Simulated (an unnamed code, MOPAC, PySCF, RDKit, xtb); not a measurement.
Dimer: C2H4 (SMILES C=C) (first 6 atoms) with CH2O (SMILES C=O); geometry from B3LYP-D3(BJ)/def2-TZVP, rigid monomers moved along the line of their centres of mass till C2···C7 is 3.75 Å.
(charge 0, multiplicity 1):
```xyz
10

C     -0.641    -0.470     0.315
C      0.209     0.545     0.246
H     -0.354    -1.423     0.740
H     -1.656    -0.389    -0.057
H     -0.074     1.498    -0.184
H      1.225     0.460     0.613
C     -0.056     0.160     3.968
O      0.836    -0.555     4.332
H      0.101     1.231     3.740
H     -1.092    -0.208     3.840
```

```tsv
level	interaction energy (kJ/mol)	minus MP2/CBS(aug-cc-pVDZ, aug-cc-pVTZ) + ΔCCSD(T)/aug-cc-pVDZ	cost
MMFF94	-5.5	0.5	-
UFF	-3.6	2.4	-
GFN-FF	-3.1	2.9	-
AM1	0.4	6.3	-
PM3	-0.1	5.9	-
PM6	-2.5	3.5	-
PM7	-4.5	1.5	-
GFN1-xTB	-3.1	2.9	-
GFN2-xTB	-4.0	2.0	-
HF/STO-3G (no counterpoise)	-0.4	5.6	-
HF/3-21G (no counterpoise)	-4.4	1.6	-
HF/6-31G*	-2.4	3.6	-
HF/6-31G* (no counterpoise)	-4.5	1.5	-
HF/aug-cc-pVDZ	-2.6	3.4	-
HF/aug-cc-pVTZ	-2.5	3.5	-
PBE/def2-TZVPPD	-4.3	1.7	×1
PBE-D3(BJ)/def2-TZVPPD	-7.4	-1.4	×1
BP86/6-31G* (no counterpoise)	-2.5	3.5	-
r2SCAN/def2-TZVPPD	-5.4	0.6	×1
r2SCAN-D3(BJ)/def2-TZVPPD	-7.0	-1.0	×1
r2SCAN-D4/def2-TZVPPD	-6.7	-0.8	×1
B3LYP/3-21G (no counterpoise)	-3.9	2.1	-
B3LYP/6-31G*	-1.9	4.1	-
B3LYP/6-31G* (no counterpoise)	-4.1	1.9	-
B3LYP/6-311+G** (no counterpoise)	-2.4	3.5	-
B3LYP/def2-TZVPPD	-2.1	3.8	×1
B3LYP-D3(BJ)/def2-TZVPPD	-6.6	-0.6	×1
B3LYP-D4/def2-TZVPPD	-6.2	-0.2	×1
PBE0/def2-TZVPPD	-4.1	1.9	×1
PBE0-D3(BJ)/def2-TZVPPD	-7.2	-1.2	×1
PBE0-D4/def2-TZVPPD	-6.9	-0.9	×1
wB97X-V/def2-TZVPPD	-6.4	-0.4	×2
wB97M-V/def2-TZVPPD	-6.1	-0.1	×3
MP2/6-31G*	-3.4	2.6	-
MP2/6-31G* (no counterpoise)	-5.8	0.2	-
MP2/aug-cc-pVDZ	-5.7	0.3	-
MP2/CBS(aug-cc-pVDZ, aug-cc-pVTZ)	-6.3	-0.4	-
SCS-MP2/aug-cc-pVDZ	-4.7	1.3	-
CCSD(T)/aug-cc-pVDZ	-5.4	0.6	×10
MP2/CBS(aug-cc-pVDZ, aug-cc-pVTZ) + ΔCCSD(T)/aug-cc-pVDZ	-6.0	0.0	×10
```

 The comparison column counts from a level with limits of its own.

The rows run from -7.4 (PBE-D3(BJ)/def2-TZVPPD) to 0.4 kJ/mol (AM1). In aug-cc-pVDZ the value moves HF -2.6, MP2 -5.7, CCSD(T) -5.4, a shift of -2.8 from HF to CCSD(T). The dispersion term adds -3.1 in PBE-D3(BJ), -1.6 in r2SCAN-D3(BJ), -1.3 in r2SCAN-D4. The 6 functionals in def2-TZVPPD without D3 or D4 span 4.3, from wB97X-V to B3LYP.

Monomers are frozen at their geometry in the pair; levels with a basis set take the counterpoise correction. Rows marked so take none. RDKit's UFF carries no charges.

Cores are frozen in the correlated methods. CBS: X⁻³ extrapolation of the correlation energy, Hartree–Fock from the larger set. Rows in 3-21G, 6-311+G**, 6-31G*, STO-3G carry no dispersion term and start afresh at each structure (6-31G* with six Cartesian d functions). MP2/6-31G* freezes PySCF's default core. The state that AM1, PM3, PM6, PM7 reach isn't checked; PM7 holds dispersion and hydrogen-bond terms.

Codes used: unnamed code (Gaussian orbitals); MOPAC for AM1, PM3, PM6, PM7 (differences of heats of formation); PySCF for 3-21G rows, 6-311+G** rows, 6-31G* rows, STO-3G rows, the dispersion terms; RDKit for the force fields; xtb for the GFN methods.

Costs are rough ratios of core time to PBE/def2-TZVPPD (about 8 s over the structures, on one shared machine); a dash marks a level with no comparable run of its own.

The unnamed code is a first-principles code.
